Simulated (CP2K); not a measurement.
**C2H3O (acetyl radical): PM3**

Aim: the vertical ionisation energy of C2H3O (acetyl radical) at PM3, from 2 runs. 

The results are computed with CP2K 2026.2.

5 further runs of the same task are left out: 3 that didn't finish, 2 set aside as unsound or not needed.

### 1 Starting point

C2H3O: 6 atoms, total charge 0, spin state doublet. As SMILES, `C[C]=O`. The shape is that of a PBE0-D4/def2-TZVP optimisation.

Bond lengths: C1–C2 1.497 Å, C2–O3 1.175 Å, C1–H4 1.091 Å, C1–H5 1.094 Å, C1–H6 1.092 Å. Angles: C1–C2–O3 129.3°, C2–C1–H4 108.7°, C2–C1–H5 111.4°, C2–C1–H6 108.4°, H4–C1–H5 110.6°, H4–C1–H6 107.1°, H5–C1–H6 110.5°.

### 2 A single-point energy at PM3

Input file molecule.inp:

```
&GLOBAL
  PROJECT molecule
  RUN_TYPE ENERGY
  PRINT_LEVEL MEDIUM
&END GLOBAL
&FORCE_EVAL
  METHOD Quickstep
  &DFT
    MULTIPLICITY 2
    UKS T
    ! Quickstep
    &QS
      METHOD PM3
      EPS_DEFAULT 1.0E-10
      &SE
        &COULOMB
          CUTOFF [angstrom] 50
          RC_RANGE [angstrom] 0
        &END COULOMB
        &EXCHANGE
          CUTOFF [angstrom] 50
          RC_RANGE [angstrom] 0
        &END EXCHANGE
      &END SE
    &END QS
    &POISSON
      PERIODIC NONE
      POISSON_SOLVER ANALYTIC
    &END POISSON
    ! self-consistent field
    &SCF
      SCF_GUESS ATOMIC
      EPS_SCF 1.0E-06
      MAX_SCF 30
      &OT
        MINIMIZER DIIS
        PRECONDITIONER FULL_ALL
      &END OT
      &OUTER_SCF
        EPS_SCF 1.0E-06
        MAX_SCF 5
      &END OUTER_SCF
    &END SCF
    ! extra output
    &PRINT
      &MOMENTS
        PERIODIC F
        REFERENCE COM
        MAX_MOMENT 1
      &END MOMENTS
      &MO_CUBES
        NLUMO 1
        NHOMO -1
        WRITE_CUBE F
      &END MO_CUBES
      &HIRSHFELD OFF
      &END HIRSHFELD
    &END PRINT
  &END DFT
  &SUBSYS
    ! box in angstrom
    &CELL
      ABC 11.7 12.4 12.3
      PERIODIC NONE
    &END CELL
    &COORD
      C     -0.150600     0.360900    -0.246200
      C     -0.095300    -0.937800     0.496900
      O      0.811800    -1.439800     1.050900
      H     -0.929700     0.983800     0.196900
      H      0.814100     0.875700    -0.222400
      H     -0.450200     0.157100    -1.276100
    &END COORD
    &TOPOLOGY
      &CENTER_COORDINATES
      &END CENTER_COORDINATES
    &END TOPOLOGY
  &END SUBSYS
&END FORCE_EVAL
```

Command:

```console
$ OMP_NUM_THREADS=1 cp2k.psmp -i molecule.inp -o molecule.out
```

What it wrote, cut to the lines that bear on the results:

```text
CP2K| version string:                                       CP2K version 2026.2
[...]
 GLOBAL| Method name                                                        CP2K
[...]
 GLOBAL| Run type                                                         ENERGY
[...]
                             - Atoms:                                          6
[...]
                             - Spherical basis functions:                     15
[...]
 Number of electrons:                                                          9
[...]
     1 OT DIIS     0.15E+00    0.0     0.20798277       -17.9897638104 -1.80E+01
[...]
    10 OT DIIS     0.15E+00    0.0     0.00000087       -21.1668869878 -9.59E-11
  *** SCF run converged in    10 steps ***
  Core-core repulsion energy [eV]:                            780.49807418990542
  Core Hamiltonian energy [eV]:                              -903.05044775719239
  Two-electron integral energy [eV]:                         -906.85582661218632
  Electronic energy [eV]:                                   -1356.47836106328555
  Total energy [eV]:                                         -575.98028687338012
  Atomic reference energy [eV]:                               575.20377749265924
  Heat of formation [kcal/mol]:                               -17.90673313477815
[...]
 SE_DIPOLE| Moment [Debye]          0.57102442      -1.61564667       1.07995724
 SE_DIPOLE| Derivative [a.u.]       0.00000000       0.00000000       0.00000000
 *** WARNING in qs_scf_post_se.F:140 :: Printing of MO cube files not ***
 *** implemented for Semi-Empirical method.                           ***
 ENERGY| Total FORCE_EVAL ( QS ) energy [hartree]            -21.166886987800282
[...]
```

Run time: 1.2 s. Hardware: 1 thread of Arm Neoverse N1, shared host; peak memory 0.19 GiB.

### 3 The singlet cation at the same level

Input file job.inp:

```
&GLOBAL
  PROJECT_NAME job
  RUN_TYPE ENERGY
  PRINT_LEVEL MEDIUM
&END GLOBAL

&FORCE_EVAL
  METHOD QUICKSTEP
  &DFT
    CHARGE 1
    # Quickstep
    &QS
      METHOD PM3
      EPS_DEFAULT 1.0E-10
      &SE
        &COULOMB
          CUTOFF [angstrom] 50
          RC_RANGE [angstrom] 0
        &END COULOMB
        &EXCHANGE
          CUTOFF [angstrom] 50
          RC_RANGE [angstrom] 0
        &END EXCHANGE
      &END SE
    &END QS
    # cluster boundary conditions
    &POISSON
      PERIODIC NONE
      POISSON_SOLVER ANALYTIC
    &END POISSON
    # SCF settings
    &SCF
      SCF_GUESS ATOMIC
      EPS_SCF 1.0E-06
      MAX_SCF 30
      &OT
        MINIMIZER DIIS
        PRECONDITIONER FULL_ALL
      &END OT
      &OUTER_SCF
        EPS_SCF 1.0E-06
        MAX_SCF 5
      &END OUTER_SCF
    &END SCF
    # extra output
    &PRINT
      &MOMENTS
        PERIODIC F
        REFERENCE COM
        MAX_MOMENT 1
      &END MOMENTS
      &MO_CUBES
        NLUMO 1
        NHOMO -1
        WRITE_CUBE F
      &END MO_CUBES
      &HIRSHFELD OFF
      &END HIRSHFELD
    &END PRINT
  &END DFT
  # structure
  &SUBSYS
    # box in angstrom
    &CELL
      ABC 11.7 12.4 12.3
      PERIODIC NONE
    &END CELL
    &COORD
      C     -0.150600     0.360900    -0.246200
      C     -0.095300    -0.937800     0.496900
      O      0.811800    -1.439800     1.050900
      H     -0.929700     0.983800     0.196900
      H      0.814100     0.875700    -0.222400
      H     -0.450200     0.157100    -1.276100
    &END COORD
    &TOPOLOGY
      &CENTER_COORDINATES
      &END CENTER_COORDINATES
    &END TOPOLOGY
  &END SUBSYS
&END FORCE_EVAL
```

Command:

```console
$ OMP_NUM_THREADS=1 cp2k.psmp -i job.inp -o job.out
```

What it wrote, cut to the lines that bear on the results:

```text
CP2K| version string:                                       CP2K version 2026.2
[...]
 GLOBAL| Method name                                                        CP2K
[...]
 GLOBAL| Run type                                                         ENERGY
[...]
                             - Atoms:                                          6
[...]
                             - Spherical basis functions:                     15
[...]
 Number of electrons:                                                         16
[...]
     1 OT DIIS     0.15E+00    0.0     0.40974687       -17.5176018562 -1.75E+01
[...]
     7 OT DIIS     0.15E+00    0.0     0.00000084       -20.8306624668 -1.18E-10
  *** SCF run converged in     7 steps ***
  Core-core repulsion energy [eV]:                            780.49807418990542
  Core Hamiltonian energy [eV]:                              -862.55368027718418
  Two-electron integral energy [eV]:                         -969.55109256554545
  Electronic energy [eV]:                                   -1347.32922655995685
  Total energy [eV]:                                         -566.83115237005143
  Atomic reference energy [eV]:                               575.20377749265924
  Heat of formation [kcal/mol]:                               193.07733741593921
[...]
 SE_DIPOLE| Moment [Debye]          1.45419924      -0.95346220       0.97554541
 SE_DIPOLE| Derivative [a.u.]       0.00000000       0.00000000       0.00000000
 *** WARNING in qs_scf_post_se.F:140 :: Printing of MO cube files not ***
 *** implemented for Semi-Empirical method.                           ***
 ENERGY| Total FORCE_EVAL ( QS ) energy [hartree]            -20.830662466785181
[...]
```

Wall time 0.74 s (1 thread of Arm Neoverse N1, shared host); peak memory 0.19 GiB.

### 4 What came out

At PM3:

```
                                          quantity           value
                       doublet C2H3O: total energy    -21.16689 Eh
                      doublet C2H3O: dipole moment          2.03 D
                  doublet C2H3O: heat of formation  -17.9 kcal/mol
                      singlet cation: total energy    -20.83066 Eh
                 singlet cation: heat of formation  193.1 kcal/mol
vertical ionisation energy (to the singlet cation)        9.149 eV
```

Removing an electron at fixed nuclei costs 9.15 eV (211 kcal/mol). Only the singlet of the ionised species was computed; a triplet could lie lower.
